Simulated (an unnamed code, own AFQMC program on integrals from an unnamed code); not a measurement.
AFQMC on a folder of integrals that the unnamed code wrote.

```yaml
crystal:
  periodic: [false, false, false]
  atoms:
    - {symbol: C, position_ang: [0.000000, 0.000000, 0.537661]}
    - {symbol: C, position_ang: [0.000000, 0.000000, -2.141339]}
    - {symbol: H, position_ang: [0.000000, 0.000000, 1.603678]}
basis:
  gaussian: {orbitals: 6-31G}
magnetization: {spin_polarized: false, initial_magnetization: 1}
correlation: {method: ccsd_t, electrons: outside_noble_gas, hamiltonian_folder: ham}
```

```sh
$ dft run in.yaml --threads 1 --pin off --events-out ev --progress --plain --max-ram 16896MiB --backend cuda --devices 0, --max-vram 18GiB
```

Options of the walk:

```
--method phaseless --trial cid --walkers 80 --populations 1 --least-time 40 --time-step 0.05 --steps-per-block 10 --equilibration-blocks 200 --max-blocks 400 --target-error 0.00144 --factor-cut 1e-05 --start determinant --seed 7591 --taylor-order 1
```

Times are imaginary, in 1/Eh. The walk had a cap of 60 s.

```
orbitals 18  electrons 5 4  factors 100 of 286
reference energy -75.77197205 Eh
CCSD correlation -0.26248410 Eh in 32 cycles, weight of the determinant in the CISD state 0.3076
energy of the start -75.913640 Eh
 block  time / (1/Eh)  mean weight  energy / Eh
     1     0.500  2.6510  -75.934833
     2     1.000  2.3145  -75.955247
     3     1.500  1.9649  -75.969175
     4     2.000  1.7503  -75.991725
     5     2.500  1.6618  -75.971096
     8     4.000  1.3300  -75.989294
    16     8.000  1.0466  -75.999652
    61    30.500  1.0018  -76.001420
   106    53.000  0.9957  -76.009046
   151    75.500  1.0163  -76.011988
   196    98.000  0.9753  -75.970728
   241   120.500  0.9637  -75.991510
   286   143.000  1.0298  -75.979495
   331   165.500  1.0433  -76.030598
   376   188.000  0.9998  -75.982650
   421   210.500  1.0336  -75.972383
   466   233.000  1.0023  -75.972118
   511   255.500  0.9281  -75.978824
   541   270.500  0.9668  -75.951381
   556   278.000  1.0133  -75.960467
   586   293.000  1.0243  -76.020621
blocks merged  error / Eh  count
     1  0.001039  400
     2  0.001283  200
     4  0.001557  100
     8  0.001847  50
    16  0.001934  25
    32  0.002228  12
energy -75.989936 +/- 0.001934 Eh
(rows thinned)
```

The run passed its tests (sampling time, drift between the halves within three errors, error under three times the target), which doesn't prove that it has relaxed. The second half of the sampling lies above the first by 1.8 errors of their difference, so the energy may still be moving and its error bar be too small.

Against this walk (error 52.6 meV) on the same determinant: CCSD(T) 1341.2 meV lower, CCSDT(Q) 1400.1 meV lower, full CI 1542.1 meV lower, a separate phaseless walk with a CISD trial and standard settings 1136.1 ± 53.2 meV lower. The error is statistical and leaves out the bias of the constraint.

A setting was made bad on purpose (series of the exponential too short), so the walk's energy isn't to be trusted.

Cautions: constraint bias not in the error; error above the target (52.6 against 39.2 meV); a spin-contaminated unrestricted determinant lies lower (UHF 4.92 eV lower, ⟨S²⟩ 2.66); the search met a lower determinant of the same kind, perhaps of another symmetry (2.01 eV lower); strong correlation (T1 0.288, weight of the determinant 0.31, largest double 0.15); the CCSD(T) amplitudes may be one of several solutions (largest double 0.15); the CCSDT(Q) amplitudes may be one of several solutions (largest double 0.56); the next higher spin lies close (full CI puts it 104 meV above); CCSDT(Q) on the UHF determinant differs (97 meV lower), perhaps since the unrestricted series falls towards higher spin; the bias of populations of 80 walkers isn't removed; the time-step error isn't removed.

CCSDT and higher add their correlation energy to the determinant of the CCSD(T) run, since their own runs factorise the integrals more tightly (a shift of under 2 meV).

Run times (inputs of 3 atoms), on one NVIDIA H100 GPU, with AMD EPYC 7R13 (Zen 3): CCSD(T)/6-31G in the unnamed code, 35 s on one NVIDIA H100 GPU, with one thread; CCSDT(Q)/6-31G in the unnamed code, 55 s on one NVIDIA H100 GPU, with one thread. The times give a sense of scale, and aren't a controlled comparison. The hosts and some GPUs were shared with other jobs. The unnamed code was a development build.
